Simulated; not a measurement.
System: rock-salt MgSe. Method: r²SCANh (plane waves, PAW).

Settings: plane-wave cutoff 520 eV, 8×8×8 k mesh, Fermi–Dirac smearing 0.01 eV, scalar-relativistic PAW data made under PBE.

The cell has the measured lattice: a = b = c = 5.460 Å, α = β = γ = 90.00°.

### Question
Give the computed band gap, smallest direct gap on the k points sampled and width of the whole s-p valence band.

### Answer

- band gap: 3.01 eV (on the SCF k mesh) (indirect)
- smallest direct gap on the k points sampled: 4.00 eV
- width of the whole s-p valence band: 13.81 eV

Note: cell and atoms aren't relaxed at this level.

Spin–orbit coupling is not included.

The computed numbers hold no vibrational or temperature effects.

The result took roughly 90 core-seconds.
